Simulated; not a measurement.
in.yaml

```yaml
crystal:
  periodic: [false, false, false]
  atoms:
    - {symbol: Al, position_ang: [0.000000, 0.000000, 0.000000]}
    - {symbol: H, position_ang: [0.000000, 0.000000, 5.585000]}
basis:
  gaussian: {orbitals: def2-TZVP}
magnetization: {spin_polarized: true, initial_magnetization: 0}
correlation: {method: ccsdt, electrons: outside_noble_gas}
output: {forces: true}
```

```sh
$ dft run in.yaml --threads 1 --pin off --events-out ev --progress --plain --max-ram 2393MiB
```

The program prints:

```
422 factors; integrals over basis functions are off by at most 1.4e-7 eV
mean field evaluation 1: about -6590.7784 eV, gradient 7.1e0 eV
mean field evaluation 2: about -6590.7785 eV, gradient 7.1e0 eV
mean field evaluation 4: about -6590.9917 eV, gradient 6.0e0 eV
mean field evaluation 8: about -6592.1651 eV, gradient 1.7e0 eV
mean field evaluation 16: about -6593.2888 eV, gradient 3.9e0 eV
mean field evaluation 32: about -6592.0157 eV, gradient 2.3e0 eV
mean field evaluation 64: about -6594.8811 eV, gradient 4.7e0 eV
mean field evaluation 96: about -6595.3257 eV, gradient 7.4e-2 eV
mean field evaluation 128: about -6595.3380 eV, gradient 4.1e-3 eV
mean field evaluation 160: about -6595.3369 eV, gradient 9.9e-6 eV
...
cycle  21  -1.41465002 eV  change  -6.3e-12 eV  update   1.9e-9
cycle  22  -1.41465002 eV  change  -1.8e-10 eV  update   1.4e-9
cycle  23  -1.41465002 eV  change  -1.1e-10 eV  update   1.4e-9
cycle  24  -1.41465002 eV  change  -2.9e-11 eV  update  9.9e-10
cycle  25  -1.41465002 eV  change   6.1e-11 eV  update   1.3e-9
cycle  26  -1.41465002 eV  change  -4.4e-11 eV  update   1.8e-9
cycle  27  -1.41465002 eV  change  -2.4e-10 eV  update   1.8e-9
cycle  28  -1.41465002 eV  change  -2.3e-10 eV  update  9.1e-10
cycle  29  -1.41465002 eV  change  -9.1e-11 eV  update  7.8e-10
cycle  30  -1.41465002 eV  change   2.5e-11 eV  update  6.5e-10
the calculation of the forces begins
Total energy: -6596.75275330 eV, -242.4261922441 hartree
Atom 0 at     0.000000     0.000000     0.000000 Å, force     0.000000    -0.000000     0.003658 eV/Å
Atom 1 at     0.000000     0.000000     5.585000 Å, force    -0.000000     0.000000    -0.003658 eV/Å
Dipole moment:    -0.000000     0.000000    -0.006719 e Å
```

Forces (eV/Å):
```
Al   0.000  0.000  0.004
H    0.000  0.000 -0.004
```

Ran on 1 thread of Arm Neoverse V2, shared host: 48 s wall, 0.26 GiB peak host memory.
